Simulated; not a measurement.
Spin states of CH2O (C=O). Each multiplicity (1, 3) was relaxed separately from this start (or a copy with other small noise):

```xyz
4

C     -0.0194     0.0343    -0.0065
O      1.1650    -0.1482     0.0015
H     -0.6672    -0.8687     0.0062
H     -0.4784     0.9826    -0.0012
```

Charge 0. Energies are electronic, without zero-point terms. Only these multiplicities were tried. The multiplicity alone is fixed; the spatial state is the one that the search reached.

### Question
Give the order of the spin states from PBE/def2-TZVP (unrestricted).

### Answer
Singlet < triplet. The singlet lies lowest; the triplet follows 67.6 kcal/mol above it.

```
state    ΔE (kcal/mol)  <S²>  point group     bonding  Hessian
-------  -------------  ----  -----------  ----------  -------
singlet            0.0  0.00          C2v  same bonds  minimum
triplet           67.6  2.00           Cs  same bonds  minimum
```

- singlet: Distances (Å): C1–O2 1.208, C1–H3 1.119, C1–H4 1.119; angles (°): O2–C1–H3 122.1, O2–C1–H4 122.1, H3–C1–H4 115.8.
- triplet: Distances (Å): C1–O2 1.295, C1–H3 1.116, C1–H4 1.116; angles (°): O2–C1–H3 114.2, O2–C1–H4 114.2, H3–C1–H4 110.0.
